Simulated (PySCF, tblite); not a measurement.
# C2H2ClF: metal-cation adducts

Aim: compute the metal-cation adducts of C2H2ClF (`C=C(F)Cl`).

Computed with tblite 0.8.0 and PySCF 2.14.0 and routines of our own; the level stands in each step. Atoms count from 0.

## 1. The starting structure

6 atoms, charge 0, multiplicity 1; geometry from: start built from the parent or by distance geometry.

## 2. Optimising the geometry with GFN2-xTB

The job: settings as JSON, then the geometry in Å.

```
{"job": {"kind": "relax", "xc": "GFN2-xTB", "basis": "xTB"}, "charge": 0, "multiplicity": 1}
C     -0.721000    -0.038600    -0.048500
C      0.563100     0.134500     0.018800
F      1.097200     1.362600     0.173600
Cl     1.622000    -1.269000    -0.035100
H     -1.149700    -1.015800    -0.133800
H     -1.405400     0.830300    -0.018200
```

Command:

```console
$ OMP_NUM_THREADS=1 python redox_run.py task.json out
```

The driver reads the jobs from task.json and runs them one after another.

Standard output:

```text
step      E/eV     max force
  0    -395.75946    2.066
  1    -395.79536    1.673
  2    -395.82713    0.618
  3    -395.85363    0.599
  4    -395.86639    0.443
  5    -395.87328    0.319
  6    -395.87685    0.200
  7    -395.87850    0.128
  8    -395.87943    0.120
  9    -395.88041    0.086
 10    -395.88111    0.077
 11    -395.88148    0.076
 12    -395.88170    0.070
 13    -395.88198    0.060
 14    -395.88228    0.062
 15    -395.88245    0.038
 16    -395.88250    0.013
 17    -395.88252    0.014
 18    -395.88253    0.011
 19    -395.88254    0.006
```

Step by step:

| step | energy from step 0 (eV) | largest force (eV/Å) |
| --- | --- | --- |
| 0 | 0.0000 | 2.0665 |
| 1 | -0.0359 | 1.6732 |
| 2 | -0.0677 | 0.6182 |
| 3 | -0.0942 | 0.5990 |
| 4 | -0.1069 | 0.4429 |
| 5 | -0.1138 | 0.3189 |
| 6 | -0.1174 | 0.2003 |
| 7 | -0.1190 | 0.1285 |
| 8 | -0.1200 | 0.1197 |
| 9 | -0.1209 | 0.0860 |
| 10 | -0.1216 | 0.0775 |
| 11 | -0.1220 | 0.0755 |
| 12 | -0.1222 | 0.0695 |
| 13 | -0.1225 | 0.0600 |
| 14 | -0.1228 | 0.0624 |
| 15 | -0.1230 | 0.0378 |
| 16 | -0.1230 | 0.0133 |
| 17 | -0.1231 | 0.0142 |
| 18 | -0.1231 | 0.0107 |
| 19 | -0.1231 | 0.0062 |

Close pairs (by a distance rule), those that changed most:

| bond | before (Å) | after (Å) | change (Å) |
| --- | --- | --- | --- |
| C1–Cl3 | 1.759 | 1.716 | -0.043 |
| C0–H5 | 1.106 | 1.075 | -0.032 |
| C0–C1 | 1.297 | 1.317 | +0.020 |
| C1–F2 | 1.348 | 1.337 | -0.011 |
| C0–H4 | 1.071 | 1.072 | +0.001 |

The end geometry stands in the next job.

## 3. Infrared spectrum with GFN2-xTB

The job: settings as JSON, then the geometry in Å.

```
{"job": {"kind": "ir", "xc": "GFN2-xTB", "basis": "xTB"}, "charge": 0, "multiplicity": 1}
C     -0.760365    -0.036192    -0.048204
C      0.547575     0.097669     0.027799
F      1.132836     1.293259     0.154962
Cl     1.694233    -1.178386    -0.019486
H     -1.212988    -1.002499    -0.150156
H     -1.395046     0.830130    -0.008064
```

Standard output:

```text
mode    cm-1     km/mol
  1     331.9      0.00
  2     388.5     11.95
  3     481.1      2.74
  4     653.4     13.64
  5     700.0      3.33
  6     852.4     43.91
  7     922.9     41.17
  8    1103.8    178.65
  9    1342.8      0.66
 10    1701.7    121.21
 11    3134.0      5.18
 12    3186.3      7.07
ZPE 88.517  H(298)-E 101.942  G(298)-E 17.039 kJ/mol  S 284.77 J/(mol K)
```

Hardware: 1 thread of Arm Neoverse V1, shared host.

The strongest bands and the atoms that carry them (share of the mass-weighted mode):

| cm⁻¹ | km/mol | atoms |
| --- | --- | --- |
| 388 | 11.9 | F2 45 %, Cl3 31 %, C0 12 % |
| 653 | 13.6 | C1 31 %, Cl3 27 %, C0 20 %, H5 13 % |
| 852 | 43.9 | H4 42 %, H5 37 %, C0 21 % |
| 923 | 41.2 | F2 30 %, H4 29 %, C0 22 %, H5 12 % |
| 1104 | 178.7 | C1 54 %, H5 15 %, F2 14 %, C0 10 % |
| 1702 | 121.2 | C1 54 %, C0 41 % |
| 3134 | 5.2 | H5 75 %, H4 20 % |
| 3186 | 7.1 | H4 72 %, H5 18 % |

## 4. Optimising the geometry at PBE0-D3(BJ)/def2-SVP

Settings changed since step 3:

```diff
@@ -1,2 +1,2 @@
-{"job": {"kind": "ir", "xc": "GFN2-xTB", "basis": "xTB"}, "charge": 0, "multiplicity": 1}
+{"job": {"xc": "PBE0", "basis": "def2-SVP", "d3": "d3bj", "grid": 1, "kind": "geom"}, "charge": 0, "multiplicity": 1}
 C     -0.760365    -0.036192    -0.048204
```

Standard output:

```text
step   0  E = -636.80729921  max force = 0.016495
step   1  E = -636.80801975  max force = 0.004604
step   2  E = -636.80803686  max force = 0.002920
step   3  E = -636.80807629  max force = 0.001044
step   4  E = -636.80807949  max force = 0.000523
step   5  E = -636.80808283  max force = 0.000105
optimisation converged
```

Wall time 7.8 s (1 thread of Arm Neoverse V1, shared host).

Along the way:

| step | energy from step 0 (eV) | largest force component (eV/Å) |
| --- | --- | --- |
| 0 | 0.0000 | 0.8482 |
| 1 | -0.0196 | 0.2367 |
| 2 | -0.0201 | 0.1502 |
| 3 | -0.0211 | 0.0537 |
| 4 | -0.0212 | 0.0269 |
| 5 | -0.0213 | 0.0054 |

Distances of close pairs at the start and the end, largest changes first:

| bond | before (Å) | after (Å) | change (Å) |
| --- | --- | --- | --- |
| C1–F2 | 1.337 | 1.319 | -0.018 |
| C0–H4 | 1.072 | 1.088 | +0.016 |
| C0–H5 | 1.075 | 1.091 | +0.016 |
| C0–C1 | 1.317 | 1.327 | +0.010 |
| C1–Cl3 | 1.716 | 1.718 | +0.002 |

The final coordinates are the input of the step that follows.

| at the end point | value |
| --- | --- |
| point group (found at 0.08 Å tolerance) | Cs |
| rotational constants (GHz, main isotopes) | 10.715, 5.104, 3.457 |
| dipole moment (D) | 1.15 |

## 5. Harmonic vibrations (C₂H₂ClF): PBE0-D3(BJ)/def2-SVP

The job: settings as JSON, then the geometry in Å.

```
{"job": {"xc": "PBE0", "basis": "def2-SVP", "d3": "d3bj", "grid": 2, "kind": "hessian"}, "charge": 0, "multiplicity": 1}
C     -0.766881    -0.021298    -0.039332
C      0.553457     0.099191     0.020307
F      1.167173     1.264819     0.082680
Cl     1.661384    -1.213496     0.026250
H     -1.231560    -1.003946    -0.089401
H     -1.382952     0.878592    -0.036897
```

Standard output:

```text
coarse grid: 6128 points
cycle   1  E = -636.6753707698  dE =  4.982e-01  |g| = 5.522e-01  |ddm| = 2.581e+00
cycle   2  E = -636.5873728985  dE =  8.800e-02  |g| = 8.501e-01  |ddm| = 1.062e+00
cycle   3  E = -636.7373669732  dE = -1.500e-01  |g| = 6.981e-02  |ddm| = 6.945e-01
cycle   4  E = -636.7383951424  dE = -1.028e-03  |g| = 3.596e-02  |ddm| = 1.102e-01
cycle   5  E = -636.7386505234  dE = -2.554e-04  |g| = 8.147e-03  |ddm| = 3.547e-02
cycle   6  E = -636.7386642966  dE = -1.377e-05  |g| = 1.611e-03  |ddm| = 8.615e-03
cycle   7  E = -636.7386649058  dE = -6.092e-07  |g| = 4.663e-04  |ddm| = 1.897e-03
final grid: 56512 points
cycle   8  E = -636.8080868170  dE = -1.127e-05  |g| = 4.846e-03  |ddm| = 1.295e-02
cycle   9  E = -636.8080833373  dE =  3.480e-06  |g| = 6.491e-03  |ddm| = 9.410e-03
cycle  10  E = -636.8080924049  dE = -9.068e-06  |g| = 6.482e-04  |ddm| = 5.673e-03
cycle  11  E = -636.8080924840  dE = -7.902e-08  |g| = 1.270e-04  |ddm| = 7.249e-04
cycle  12  E = -636.8080924870  dE = -2.995e-09  |g| = 4.982e-05  |ddm| = 1.932e-04
cycle  13  E = -636.8080924875  dE = -5.489e-10  |g| = 1.858e-05  |ddm| = 5.993e-05
cycle  14  E = -636.8080924876  dE = -9.231e-11  |g| = 2.436e-06  |ddm| = 1.997e-05
converged SCF energy = -636.8080924876

mode    cm-1
  1     378.4
  2     442.9
  3     551.9
  4     714.5
  5     723.6
  6     850.1
  7     963.2
  8    1241.1
  9    1378.8
 10    1757.6
 11    3208.6
 12    3327.9
ZPE 92.941  H(298)-E 105.827  G(298)-E 21.826 kJ/mol  S 281.74 J/(mol K)
```

It took 29 s on 1 thread of Arm Neoverse V1, shared host; peak memory 1 GiB.

Zero-point energy 92.94 kJ/mol (xTB gave 88.52).

## 6. Single point (C2H2ClF): wB97X-D3(BJ)/def2-TZVP

Geometry: PBE0-D3(BJ)/def2-SVP.

The job: settings as JSON, then the geometry in Å.

```
{"job": {"kind": "sp", "xc": "wB97X", "basis": "def2-TZVP", "d3": "d3bj", "grid": 2}, "charge": 0, "multiplicity": 1}
C     -0.766881    -0.021298    -0.039332
C      0.553457     0.099191     0.020307
F      1.167173     1.264819     0.082680
Cl     1.661384    -1.213496     0.026250
H     -1.231560    -1.003946    -0.089401
H     -1.382952     0.878592    -0.036897
```

Standard output:

```text
coarse grid: 6128 points
cycle   1  E = -637.4822412758  dE =  6.136e-01  |g| = 6.203e-01  |ddm| = 1.937e+00
cycle   2  E = -637.4796276557  dE =  2.614e-03  |g| = 7.012e-01  |ddm| = 6.683e-01
cycle   3  E = -637.5636752963  dE = -8.405e-02  |g| = 3.219e-02  |ddm| = 3.188e-01
cycle   4  E = -637.5640387869  dE = -3.635e-04  |g| = 1.689e-02  |ddm| = 4.572e-02
cycle   5  E = -637.5641047942  dE = -6.601e-05  |g| = 8.208e-03  |ddm| = 1.844e-02
cycle   6  E = -637.5641210722  dE = -1.628e-05  |g| = 1.446e-03  |ddm| = 8.988e-03
cycle   7  E = -637.5641223744  dE = -1.302e-06  |g| = 9.295e-04  |ddm| = 3.139e-03
final grid: 56512 points
cycle   8  E = -637.5582561519  dE = -3.537e-05  |g| = 6.471e-03  |ddm| = 2.413e-02
cycle   9  E = -637.5582568979  dE = -7.460e-07  |g| = 5.206e-03  |ddm| = 5.456e-03
cycle  10  E = -637.5582600622  dE = -3.164e-06  |g| = 9.542e-04  |ddm| = 2.636e-03
cycle  11  E = -637.5582601819  dE = -1.196e-07  |g| = 7.440e-05  |ddm| = 4.904e-04
cycle  12  E = -637.5582601835  dE = -1.686e-09  |g| = 2.029e-05  |ddm| = 1.090e-04
converged SCF energy = -637.5582601835
```

It took 4.9 s on 1 thread of Arm Neoverse V1, shared host; peak memory 0.55 GiB.

Orbitals, density, ELF and potential are computed afterwards from the orbital file.

Frontier orbitals at wB97X/def2-TZVP, with the share of their density that lies nearest to each atom:

| orbital | energy (eV) | lies on |
| --- | --- | --- |
| HOMO | -10.03 | C0 37 %; Cl3 24 %; C1 22 % |
| LUMO | 2.08 | C1 38 %; C0 25 %; H4, H5 about 11 % each |

ELF in a plane through or near 6 of the atoms.

Ten even steps from '0' (0.00) to '9' (1.00):
```
0000000000000000000000000000
0000000000000000000000000000
0000000000000000000000000000
0000000001122100000000000000
0000000123454310000000000000
0000000467888620025530000000
0000001588528510389995000000
0000000368666201799998400000
0000000002563455899998400000
0003566434516484379884100000
0004788777841683526641000000
0015789213773455798630000000
0004787544561027999971000000
0002467325872017999981000000
0000135889882003999960000000
0000012577761000465300000000
0000001345530000000000000000
0000000000000000000000000000
0000000000000000000000000000
0000000000000000000000000000
```
The map spans 8.8 Å across and 8.0 Å up, centred on the molecule. Atoms in the plane (x, y in Å): C0 (0.8, -0.1), C1 (-0.5, 0.2), F2 (-1.0, 1.4), Cl3 (-1.8, -1.0), H4 (1.1, -1.1), H5 (1.5, 0.7).

On the surface of density 0.002 e/bohr³ the electrostatic potential runs from -0.45 V near F2 to 1.23 V near H4.

## 7. Optimising the geometry with GFN2-xTB

This step treats C₂H₂BeClF (+2), `C=C(F)Cl.[Be+2]`.

The job: settings as JSON, then the geometry in Å.

```
{"job": {"kind": "relax", "xc": "GFN2-xTB", "basis": "xTB"}, "charge": 2, "multiplicity": 1}
C     -0.750600    -0.027400    -0.044600
C      0.542700     0.107800    -0.002700
F      1.184600     1.257200     0.085900
Cl     1.658900    -1.198900     0.005600
H     -1.234800    -1.007800    -0.078100
H     -1.394000     0.876900    -0.045700
Be     3.082500    -2.725000    -0.023700
```

Standard output:

```text
step      E/eV     max force
  0    -380.32869    4.126
  1    -380.71236    3.420
  2    -381.52510    4.617
  3    -381.67032    1.906
  4    -381.71806    2.572
  5    -381.85491    2.078
  6    -382.05704    1.515
  7    -382.10494    0.841
  8    -382.17019    0.872
  9    -382.26418    1.308
 10    -382.40729    1.766
 11    -382.57228    2.258
 12    -382.68293    1.928
 13    -382.71781    3.873
 14    -382.78338    0.588
 15    -382.79538    0.555
 16    -382.83441    0.769
 17    -382.90723    1.090
 18    -382.96657    1.139
 19    -383.00601    0.900
 20    -383.04302    0.838
 21    -383.08706    0.988
 22    -383.14254    1.224
 23    -383.20116    1.208
 24    -383.25796    1.229
 25    -383.31242    1.298
 26    -383.36380    1.334
 27    -383.41346    1.355
 28    -383.46173    1.353
 29    -383.50923    1.341
 30    -383.55592    1.314
 31    -383.60204    1.279
 32    -383.64735    1.237
 33    -383.69199    1.190
 34    -383.73561    1.139
 35    -383.77847    1.085
 36    -383.82002    1.027
 37    -383.86086    0.969
 38    -383.89997    0.909
 39    -383.93876    0.849
 40    -383.97507    0.789
 41    -384.01178    0.728
 42    -384.04554    0.669
 43    -384.07947    0.609
 44    -384.11122    0.556
 45    -384.14235    0.505
 46    -384.17199    0.461
 47    -384.20071    0.433
 48    -384.22823    0.427
 49    -384.25474    0.423
 50    -384.28028    0.416
 51    -384.30468    0.406
 52    -384.32843    0.400
 53    -384.35071    0.443
 54    -384.37300    0.438
 55    -384.39337    0.472
 56    -384.41379    0.506
 57    -384.43292    0.533
 58    -384.45162    0.578
 59    -384.46947    0.608
 60    -384.48678    0.645
 61    -384.50340    0.672
 62    -384.51950    0.701
 63    -384.53498    0.722
 64    -384.54999    0.744
 65    -384.56444    0.758
 66    -384.57848    0.773
 67    -384.59196    0.778
 68    -384.60511    0.787
 69    -384.61769    0.782
 70    -384.63003    0.786
 71    -384.64172    0.773
 72    -384.65327    0.773
 73    -384.66416    0.756
 74    -384.67489    0.746
 75    -384.68511    0.733
 76    -384.69499    0.704
 77    -384.70460    0.709
 78    -384.71365    0.652
 79    -384.72260    0.670
 80    -384.73102    0.620
 81    -384.73927    0.614
 82    -384.74713    0.580
 83    -384.75475    0.562
 84    -384.76206    0.533
 85    -384.76911    0.513
 86    -384.77590    0.486
 87    -384.78245    0.465
 88    -384.78877    0.440
 89    -384.79487    0.421
 90    -384.80078    0.397
 91    -384.80647    0.381
 92    -384.81202    0.357
 93    -384.81736    0.344
 94    -384.82259    0.320
 95    -384.82760    0.312
 96    -384.83258    0.283
 97    -384.83726    0.287
 98    -384.84205    0.250
 99    -384.84643    0.264
100    -384.85099    0.232
101    -384.85518    0.239
102    -384.85949    0.221
103    -384.86354    0.224
104    -384.86765    0.218
105    -384.87155    0.224
106    -384.87550    0.215
107    -384.87925    0.223
108    -384.88306    0.213
109    -384.88670    0.219
110    -384.89037    0.211
111    -384.89391    0.215
112    -384.89746    0.211
113    -384.90092    0.210
114    -384.90435    0.208
115    -384.90772    0.207
116    -384.91109    0.204
117    -384.91437    0.204
118    -384.91767    0.201
119    -384.92088    0.200
120    -384.92415    0.197
121    -384.92724    0.195
122    -384.93053    0.193
123    -384.93350    0.191
124    -384.93668    0.188
125    -384.93970    0.187
126    -384.94279    0.191
127    -384.94582    0.193
128    -384.94887    0.195
129    -384.95189    0.197
130    -384.95491    0.199
131    -384.95792    0.200
132    -384.96092    0.201
133    -384.96392    0.203
134    -384.96691    0.203
135    -384.96990    0.203
136    -384.97288    0.203
137    -384.97585    0.203
138    -384.97882    0.203
139    -384.98177    0.203
140    -384.98473    0.203
141    -384.98767    0.202
142    -384.99062    0.200
143    -384.99351    0.200
144    -384.99650    0.196
145    -384.99926    0.199
146    -385.00229    0.192
147    -385.00500    0.195
148    -385.00790    0.192
149    -385.01068    0.191
150    -385.01350    0.190
151    -385.01628    0.186
152    -385.01906    0.187
153    -385.02180    0.180
154    -385.02454    0.184
155    -385.02723    0.171
156    -385.02994    0.178
157    -385.03257    0.162
158    -385.03523    0.171
159    -385.03777    0.154
160    -385.04038    0.157
161    -385.04283    0.146
162    -385.04538    0.141
163    -385.04769    0.144
164    -385.05017    0.130
165    -385.05235    0.144
166    -385.05469    0.132
167    -385.05680    0.141
168    -385.05898    0.134
169    -385.06100    0.137
170    -385.06303    0.131
171    -385.06493    0.132
172    -385.06682    0.126
173    -385.06857    0.128
174    -385.07032    0.117
175    -385.07187    0.125
176    -385.07351    0.105
177    -385.07483    0.124
178    -385.07629    0.107
179    -385.07751    0.117
180    -385.07877    0.106
181    -385.07988    0.110
182    -385.08101    0.099
183    -385.08201    0.103
184    -385.08305    0.093
185    -385.08395    0.099
186    -385.08496    0.101
187    -385.08580    0.109
188    -385.08678    0.111
189    -385.08768    0.117
190    -385.08870    0.117
191    -385.08970    0.123
192    -385.09083    0.123
193    -385.09193    0.128
194    -385.09320    0.127
195    -385.09441    0.132
196    -385.09583    0.132
197    -385.09717    0.134
198    -385.09873    0.136
199    -385.10024    0.135
200    -385.10194    0.137
201    -385.10363    0.135
202    -385.10549    0.135
203    -385.10731    0.132
204    -385.10933    0.130
205    -385.11119    0.133
206    -385.11338    0.121
207    -385.11519    0.137
208    -385.11732    0.128
209    -385.11929    0.136
210    -385.12135    0.128
211    -385.12328    0.132
212    -385.12524    0.122
213    -385.12695    0.128
214    -385.12880    0.107
215    -385.13001    0.128
216    -385.13145    0.117
217    -385.13259    0.102
218    -385.13362    0.088
219    -385.13437    0.082
220    -385.13506    0.067
221    -385.13536    0.100
222    -385.13594    0.090
223    -385.13665    0.077
224    -385.13733    0.077
225    -385.13834    0.082
226    -385.13905    0.091
227    -385.14022    0.112
228    -385.14121    0.128
229    -385.14268    0.139
230    -385.14358    0.147
231    -385.14531    0.138
232    -385.14684    0.122
233    -385.14902    0.139
234    -385.14987    0.149
235    -385.15116    0.145
236    -385.15220    0.105
237    -385.15324    0.099
238    -385.15423    0.099
239    -385.15515    0.100
240    -385.15622    0.099
241    -385.15713    0.094
242    -385.15826    0.086
243    -385.15915    0.085
244    -385.16020    0.077
245    -385.16115    0.085
246    -385.16218    0.079
247    -385.16311    0.088
248    -385.16414    0.076
249    -385.16498    0.095
250    -385.16598    0.084
251    -385.16683    0.097
252    -385.16776    0.093
253    -385.16865    0.093
254    -385.16952    0.097
255    -385.17046    0.085
256    -385.17126    0.099
257    -385.17219    0.085
258    -385.17296    0.100
259    -385.17383    0.092
260    -385.17464    0.098
261    -385.17549    0.091
262    -385.17629    0.094
263    -385.17713    0.085
264    -385.17790    0.092
265    -385.17874    0.079
266    -385.17946    0.093
267    -385.18028    0.084
268    -385.18101    0.092
269    -385.18180    0.086
270    -385.18255    0.089
271    -385.18332    0.084
272    -385.18408    0.082
273    -385.18482    0.083
274    -385.18561    0.070
275    -385.18626    0.089
276    -385.18704    0.079
277    -385.18772    0.089
278    -385.18847    0.084
279    -385.18917    0.088
280    -385.18991    0.082
281    -385.19060    0.085
282    -385.19134    0.077
283    -385.19201    0.085
284    -385.19275    0.073
285    -385.19338    0.088
286    -385.19410    0.080
287    -385.19474    0.088
288    -385.19544    0.084
289    -385.19610    0.086
290    -385.19676    0.085
291    -385.19744    0.080
292    -385.19807    0.085
293    -385.19877    0.072
294    -385.19933    0.091
295    -385.19999    0.083
296    -385.20058    0.093
297    -385.20122    0.088
298    -385.20183    0.091
299    -385.20245    0.087
300    -385.20307    0.084
301    -385.20366    0.084
302    -385.20430    0.072
303    -385.20481    0.094
304    -385.20544    0.084
305    -385.20599    0.092
306    -385.20659    0.087
307    -385.20715    0.090
308    -385.20775    0.083
309    -385.20830    0.089
310    -385.20891    0.076
311    -385.20942    0.092
312    -385.21002    0.081
313    -385.21054    0.093
314    -385.21113    0.087
315    -385.21167    0.090
316    -385.21225    0.083
317    -385.21279    0.087
318    -385.21338    0.072
319    -385.21386    0.094
320    -385.21445    0.082
321    -385.21495    0.094
322    -385.21552    0.086
323    -385.21605    0.089
324    -385.21662    0.080
325    -385.21712    0.087
326    -385.21771    0.068
327    -385.21814    0.099
328    -385.21868    0.095
329    -385.21919    0.098
330    -385.21974    0.086
331    -385.22025    0.089
332    -385.22082    0.068
333    -385.22122    0.100
334    -385.22176    0.086
335    -385.22222    0.095
336    -385.22276    0.071
337    -385.22315    0.097
338    -385.22366    0.081
339    -385.22408    0.090
340    -385.22460    0.055
341    -385.22490    0.101
342    -385.22533    0.102
343    -385.22583    0.074
344    -385.22622    0.086
345    -385.22675    0.047
346    -385.22702    0.100
347    -385.22739    0.117
348    -385.22801    0.070
349    -385.22837    0.107
350    -385.22898    0.077
351    -385.20592    0.766
352    -385.21902    0.744
353    -385.22216    1.007
354    -385.22767    0.091
355    -385.22794    0.082
356    -385.22887    0.103
357    -385.22925    0.088
358    -385.22936    0.026
359    -385.22938    0.012
360    -385.22938    0.011
361    -385.22941    0.026
362    -385.22944    0.037
363    -385.22947    0.029
364    -385.22948    0.011
365    -385.22948    0.004
```

The steps of the relaxation: (not every step is listed)

| step | energy from step 0 (eV) | largest force (eV/Å) |
| --- | --- | --- |
| 0 | 0.0000 | 4.1264 |
| 1 | -0.3837 | 3.4196 |
| 2 | -1.1964 | 4.6173 |
| 3 | -1.3416 | 1.9058 |
| 4 | -1.3894 | 2.5716 |
| 5 | -1.5262 | 2.0777 |
| 6 | -1.7283 | 1.5146 |
| 7 | -1.7763 | 0.8412 |
| 8 | -1.8415 | 0.8721 |
| 43 | -3.7508 | 0.6093 |
| 78 | -4.3850 | 0.6518 |
| 113 | -4.5722 | 0.2096 |
| 148 | -4.6792 | 0.1922 |
| 183 | -4.7533 | 0.1025 |
| 218 | -4.8049 | 0.0875 |
| 253 | -4.8400 | 0.0931 |
| 288 | -4.8668 | 0.0843 |
| 323 | -4.8874 | 0.0890 |
| 358 | -4.9007 | 0.0262 |
| 360 | -4.9007 | 0.0114 |
| 361 | -4.9007 | 0.0262 |
| 362 | -4.9008 | 0.0367 |
| 363 | -4.9008 | 0.0289 |
| 364 | -4.9008 | 0.0110 |
| 365 | -4.9008 | 0.0042 |

Close pairs (by a distance rule), those that changed most:

| bond | before (Å) | after (Å) | change (Å) |
| --- | --- | --- | --- |
| C1–Cl3 | 1.719 | 92.154 | +90.436 |
| Cl3–Be6 | 2.087 | 1.662 | -0.425 |
| C1–F2 | 1.319 | 1.220 | -0.100 |
| C0–C1 | 1.301 | 1.244 | -0.057 |
| C0–H5 | 1.110 | 1.097 | -0.013 |
| C0–H4 | 1.094 | 1.097 | +0.003 |

The next job starts from the end point, and lists it.

[end of part 1 of 4]
